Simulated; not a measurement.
`CCOCN`. Charge 0, multiplicity 1. The geometry is a stationary point of PBE0-D4/def2-TZVP. It is one conformer, not always the lowest.

```xyz
14

C    -1.446    1.430   -0.807
C    -0.985    0.090   -0.294
O     0.375    0.176    0.051
C     0.889   -1.047    0.546
N     2.262   -0.948    0.890
H    -2.502    1.390   -1.084
H    -0.869    1.723   -1.686
H    -1.317    2.198   -0.042
H    -1.131   -0.687   -1.062
H    -1.579   -0.212    0.583
H     0.315   -1.349    1.433
H     0.764   -1.828   -0.219
H     2.404   -0.247    1.606
H     2.818   -0.688    0.086
```

Problem. What is the dipole moment at PBE/def2-TZVPP? (Estimate.)

Solution. The calculation gave: 0.73 D, with components (-0.61, 0.32, -0.26) D in this frame, pointing from negative to positive charge.

Problem. And with r2SCAN, B3LYP, ωB97M-V? (Estimate.)

Solution. The program gave: r2SCAN 0.78 D, B3LYP 0.83 D, ωB97M-V 0.85 D.

Problem. Give the Mulliken charges with PBE, r2SCAN, B3LYP in def2-TZVPP. (An estimate is asked.)

Solution. The program gave:
```csv
atom,PBE,r2SCAN,B3LYP
C1,-0.23,-0.13,-0.23
C2,0.02,0.13,0.05
O3,-0.25,-0.32,-0.32
C4,0.02,0.19,0.07
N5,-0.32,-0.36,-0.33
H6,0.07,0.03,0.07
H7,0.08,0.04,0.08
H8,0.08,0.04,0.08
H9,0.05,0.02,0.05
H10,0.05,0.02,0.05
H11,0.07,0.03,0.07
H12,0.07,0.03,0.07
H13,0.14,0.14,0.13
H14,0.14,0.14,0.13
```

B3LYP here is the variant with VWN-RPA as its local correlation; programs differ in this.

Wall-clock times of runs on this molecule (14 atoms): PBE0-D4/def2-TZVPP single point, 3.2 s; wB97M-V/def2-TZVPP single point, 12 s; PBE0-D4/def2-TZVP relaxation, 19 s. They ran on 4 threads of Arm Neoverse V1. The hosts were shared, and the program was a development build.
